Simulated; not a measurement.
Geometry optimisation, RKS PBE-D4/6-31G.

Input file:

```yaml
crystal:
  periodic: [false, false, false]
  atoms:
    - { symbol: O, position_ang: [0.3189, 0.0717, -1.7798] }
    - { symbol: H, position_ang: [-0.2278, 0.5673, -2.3915] }
    - { symbol: H, position_ang: [0.1093, -0.8546, -1.9036] }
    - { symbol: F, position_ang: [0.3958, 0.1609, 2.4456] }
    - { symbol: C, position_ang: [0.0071, 0.0663, 1.1788] }
    - { symbol: F, position_ang: [-0.2688, -1.213, 0.9255] }
    - { symbol: F, position_ang: [-1.1145, 0.767, 1.037] }
    - { symbol: H, position_ang: [0.78, 0.4344, 0.4881] }
basis:
  gaussian: { orbitals: "6-31G" }
hamiltonian:
  xc: pbe
  dispersion: d4
relax:
  f_tol: 0.02
  max_steps: 40
```

Command:

```bash
$ dft run input.yaml --threads 1 --pin off --max-ram 2048MiB --backend cpu --events-out ev --progress --plain --runs-dir out
```

Problem. Where does it end, and by what steps?

Solution. It converged. The force dipped under the threshold on the way, but the program's further checks kept it going. Limits of this set-up: no polarisation functions. After 30 steps the energy has fallen by 0.397 eV; H2 moved furthest, 0.78 Å.

```
step  energy less start (eV)  largest force component (eV/Å)  accepted
   0                  0.0000                           3.175       yes
   2                 -0.3509                           0.908       yes
   4                 -0.3692                           0.387       yes
   6                 -0.3727                           0.090       yes
   8                 -0.3762                           0.111       yes
  10                 -0.3790                           0.394        no
  12                 -0.3851                           0.116       yes
  14                 -0.3895                           0.190       yes
  16                 -0.3927                           0.191       yes
  18                 -0.3942                           0.121       yes
  20                 -0.3946                           0.012       yes
  22                 -0.3953                           0.139       yes
  24                 -0.3960                           0.118       yes
  26                 -0.3964                           0.016       yes
  28                 -0.3965                           0.026       yes
  30                 -0.3966                           0.015       yes
```

```xyz
8
Properties=species:S:1:pos:R:3
O 0.330 0.113 -1.684
H 0.434 0.254 -2.651
H -0.006 -0.798 -1.524
F 0.858 -0.002 2.098
C -0.121 0.145 1.118
F -0.476 -1.148 0.675
F -1.250 0.708 1.710
H 0.232 0.728 0.258
```

Whether the end is a true minimum wasn't checked by a vibrational analysis.

Run time: 49 s on 1 thread of Arm Neoverse V2, with other jobs on the host, peak memory 0.13 GiB.
